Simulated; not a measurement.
Molecule: C2H (charge 0, doublet). It need not be the lowest isomer of its formula. 
Geometry from a B3LYP-D3(BJ)/def2-TZVP optimisation:
```xyz
3

H      0.0000     0.0000    -1.5362
C      0.0000     0.0000    -0.4720
C      0.0000     0.0000     0.7280
```
Charge 0, spin multiplicity 2.

Basis-set convergence of Hartree-Fock and CCSD correlation energies (hartree) with the program. Cores are frozen in the correlated levels unless marked. UHF or UKS for open shells. No spin-orbit coupling. No relativistic terms.

The UHF reference is spin-contaminated (<S^2> 0.36 over the pure value in the largest basis). The T1 diagnostic of CCSD in the largest basis is 0.062, which is high, so the coupled-cluster rows are less sure than usual.

```tsv
basis	functions	E(HF)	E(corr, CCSD)
def2-SVPD	48	-76.09400	-0.23957
def2-TZVPPD	91	-76.18009	-0.27497
def2-QZVPPD	159	-76.18315	-0.28848
```

Extrapolating the two largest sets (X = 3 and 4) as X^-3: E(corr) = (64·(-0.28848) - 27·(-0.27497))/37 = -0.2983 Eh, an estimate of the basis-set limit. The largest set recovers 96.7 % of it, the smallest 80.3 %.
